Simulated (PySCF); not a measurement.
Gas-phase reaction: 2 t-C₂H₂Cl₂ + C₄H₈ (1-butene) = 4 C₂H₃Cl

Energies from PySCF, thermal terms from the rigid-rotor harmonic-oscillator model, ideal gas at 1 bar. † marks an energy on the PBE0/def2-TZVP geometry and frequencies. MP2 freezes the core. All species are closed-shell singlets. MP2 isn't extrapolated to the basis-set limit.

PBE/def2-TZVP† gives ΔH°(298 K) = 83 kJ.

Q: What do MP2/def2-SVP†, M06-2X/def2-TZVP†, r2SCAN/def2-TZVP† give?

A: MP2/def2-SVP†: 108 kJ; M06-2X/def2-TZVP†: 87 kJ; r2SCAN/def2-TZVP†: 88 kJ. For scale, ΔH°(298 K) is 83 kJ at this level, 86 kJ at ωB97M-V/def2-TZVP†, and runs from 46 to 131 kJ over the 19 levels computed.
